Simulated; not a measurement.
We consider HgS (P3₂21, No. 154), described by r²SCAN (PAW).

Settings: plane-wave cutoff 560 eV, 12×12×4 k mesh (along the axes of the cell as run), Fermi–Dirac smearing 0.01 eV, scalar-relativistic PAW data made under PBE.

Cell (measured lattice):

```cif
data_Hg3S3
_chemical_formula_sum 'Hg3 S3'
_space_group_name_H-M_alt 'P3221'
_space_group_IT_number 154
_space_group_name_Hall 'P 32 2"'
_cell_length_a 4.14500
_cell_length_b 4.14500
_cell_length_c 9.49600
_cell_angle_alpha 90.000
_cell_angle_beta 90.000
_cell_angle_gamma 120.000
loop_
_atom_site_label
_atom_site_type_symbol
_atom_site_symmetry_multiplicity
_atom_site_Wyckoff_symbol
_atom_site_fract_x
_atom_site_fract_y
_atom_site_fract_z
_atom_site_occupancy
Hg1 Hg 3 a 0.28020 0.28020 0.00000 1
S1 S 3 b 0.51110 0.51110 0.50000 1
```

Task: Estimate the band gap and smallest direct gap on the k points sampled that the calculation returns.

Result: 
band gap: 1.70 eV
smallest direct gap on the k points sampled: 1.74 eV

Note: cell and atoms aren't relaxed at this level (largest force component 0.20 eV/Å, pressure 2.4 GPa).

Spin–orbit coupling is not included.

The computed numbers hold no vibrational or temperature effects.

It cost around 4 core-minutes (rough) of CPU time.
